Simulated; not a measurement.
# Width of the whole s-p valence band of zinc-blende BP at several levels of theory

No measured value is used here.

```
level (code)                              value (eV)  cell (Å³/atom)
----------------------------------------  ----------  --------------
LDA                                   15.40           11.68
PBE                                   15.46           11.68
PBEsol                                15.49           11.68
PBEsol-D3(BJ)                             ?           11.30
rVV10                                     ?           11.89
r²SCAN-D4                                 ?           11.55
dielectric-dependent PBE hybrid       16.22           11.68
LC-ωPBE                               19.53           11.34
Hartree–Fock                          21.73           11.68
```

Problem. Complete the blanks.

Solution. 
- PBEsol-D3(BJ), value (eV): 15.78
- rVV10, value (eV): 15.22
- r²SCAN-D4, value (eV): 16.38

Widths are read from band energies on the run's k points.  The dielectric-dependent PBE hybrid took an exact-exchange fraction of 0.109 (1/ε∞ as computed). Values are at the measured cell; PBEsol-D3(BJ) at the level's own equilibrium cell; rVV10 at the level's own relaxed cell; r²SCAN-D4 at the level's own relaxed cell; LC-ωPBE at the level's own equilibrium cell. Cutoffs and k meshes differ between the levels. The program's density-functional and Hartree–Fock values are scalar-relativistic unless marked +SOC, with PAW data made under PBE.
